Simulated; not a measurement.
The volume per atom in a series of structures.

Cell A: LiS (P6₃/mmc), 8 atoms in the cell; this is a structure built by hand that this text hasn't matched to a measured one, k-point mesh 12×12×4 on the run's own vectors.
```yaml
crystal:
  lattice:
    - [3.98949, 0.00000, 0.00000]
    - [-1.99474, 3.45500, 0.00000]
    - [0.00000, 0.00000, 9.60000]
  atoms:
    - { symbol: Li, position: [0.00000, 0.00000, 0.00000] }
    - { symbol: Li, position: [0.00000, 0.00000, 0.50000] }
    - { symbol: Li, position: [0.33333, 0.66667, 0.25000] }
    - { symbol: Li, position: [0.66667, 0.33333, 0.75000] }
    - { symbol: S, position: [0.33333, 0.66667, 0.63729] }
    - { symbol: S, position: [0.66667, 0.33333, 0.36271] }
    - { symbol: S, position: [0.66667, 0.33333, 0.13729] }
    - { symbol: S, position: [0.33333, 0.66667, 0.86271] }
```

Cell B: LiS (P-62m), 12 atoms in the cell; this is a structure built by hand that this text hasn't matched to a measured one; with PBE a very narrow indirect gap on this mesh, with the levels at its edges partly filled only by the smearing of 0.05 eV, k-point mesh 8×6×6 on the run's own vectors.
```xyz
12
Lattice="0.0000 0.0000 5.0251 6.8464 0.0000 0.0000 -3.4232 5.9291 0.0000" Properties=species:S:1:pos:R:3 pbc="T T T"
Li     2.1783     0.0000     0.0000
Li     2.3340     4.0427     0.0000
Li     5.7572     1.8864     0.0000
Li     4.4581     0.0000     2.5125
Li     1.1941     2.0683     2.5125
Li     4.6173     3.8608     2.5125
S      0.0000     0.0000     1.4430
S      0.0000     0.0000     3.5820
S      0.0000     3.9528     1.0783
S      0.0000     3.9528     3.9468
S      3.4232     1.9764     1.0783
S      3.4232     1.9764     3.9468
```

Computed with an electronic-structure code (plane waves, PAW), the program's default PAW set. Each column's cells are at rest at that level. No structure search was made; lower ones may exist. The meshes named are those of the closing points.

Values (Å³):

```
system    PBE
------  -----
A       16.54
B       17.00
```

With PBE the value of B exceeds that of A by 0.46 Å³.

The program is a quantum-chemistry and plane-wave code.
